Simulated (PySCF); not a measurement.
# Which proton of 3,3-dimethylcyclopropene is most acidic?

Molecule: `CC1(C)C=C1` (C5H8). Coordinates in Å; atoms count from 1 in this order:
```
C    -0.2380    1.4351    0.0964
C    -0.0896   -0.0715   -0.0158
C     1.3536   -0.5360    0.0619
C    -1.1915   -0.9699    0.4756
C    -1.0869   -0.8631   -0.8165
H     0.1680    1.8039    1.0537
H    -1.2934    1.7378    0.0345
H     0.3128    1.9492   -0.7097
H     1.4253   -1.6305   -0.0170
H     1.9568   -0.0947   -0.7498
H     1.8184   -0.2306    1.0148
H    -1.6964   -1.3915    1.3422
H    -1.4412   -1.1316   -1.8096
```

Computed at ωB97X-D3(BJ)/ma-def2-TZVP // PBE0-D3(BJ)/ma-def2-SVP with PySCF (density fitting, grid level 2). ωB97X-D3(BJ) is ωB97X-V with D3(BJ) in place of VV10. Thermal corrections: PBE0-D3(BJ)/ma-def2-SVP frequencies, unscaled, ideal gas at 298.15 K and 1 bar, quasi-RRHO entropy.

```jsonl
{"site": "C4 (alkene carbon)", "product": "CC1(C)[C-]=C1", "ΔH(acid) / kcal/mol": "386.5", "ΔG(acid) / kcal/mol": "378.3", "gas share": "> 99.9 %", "above best in dichloromethane / kcal/mol": "0.00"}
{"site": "C1 (methyl carbon)", "product": "[CH2-]C1(C)C=C1", "ΔH(acid) / kcal/mol": "409.8", "ΔG(acid) / kcal/mol": "401.6", "gas share": "< 0.1 %", "above best in dichloromethane / kcal/mol": "27.85"}
```

ΔH and ΔG refer to AH → A⁻ + H⁺ in the gas phase. Shares are Boltzmann weights among the listed products; an error of 10 kJ/mol changes a ratio about 56-fold. Sites whose products fell apart, merged with another or lost in a GFN2-xTB screen aren't listed. Values in solvent are IEF-PCM free energies relative to the most favourable product.

Among these, C4 (alkene carbon) wins by 23.3 kcal/mol in gas-phase free energy over C1.

In dichloromethane the product from C4 is solvated 52.8 kcal/mol more strongly than the parent (electrostatics only).

Vertical detachment energies of the anions: `[CH2-]C1(C)C=C1` 0.65 eV.

Measured values (NIST Chemistry WebBook, evaluated or the median of agreeing entries): deprotonation enthalpy (ΔH) 1601 kJ/mol (computed 1617, difference 16); gas-phase acidity (ΔG) 1566 kJ/mol (computed 1583, difference 17). These are compared with the most favourable site that keeps the skeleton.

Hardware: 1 thread of Arm Neoverse V1, shared with other jobs. Command: `OMP_NUM_THREADS=1 python redox_run.py task.json out`. Structures, frequencies and single points: 14 min.
